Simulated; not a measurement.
We consider cubic perovskite BaSnO3, described by r²SCAN (plane waves, PAW).

Settings: plane-wave cutoff 600 eV, 6×6×6 k mesh, finite displacements, scalar-relativistic PAW data made under PBE.

Computed at the level's own relaxed cell.

```xyz
5
Lattice="4.1312 0.0000 0.0000 0.0000 4.1312 0.0000 0.0000 0.0000 4.1312" Properties=species:S:1:pos:R:3 pbc="T T T"
Ba     0.0000     0.0000     0.0000
Sn     2.0656     2.0656     2.0656
O      2.0656     0.0000     2.0656
O      0.0000     2.0656     2.0656
O      2.0656     2.0656     0.0000
```

Harmonic phonon frequencies (cm⁻¹; i marks an imaginary mode; at Γ without the LO shift):

| q point | frequencies |
|---|---|
| Γ | 0 0 0 132 132 132 230 230 230 247 247 247 615 615 615 |

Note: the relaxation kept the cubic symmetry. No mode at Γ is imaginary, so the structure is stable against atomic displacements that repeat in every five-atom cell. Octahedral tilts, which need a larger cell, were not tested.

The program is an electronic-structure code.
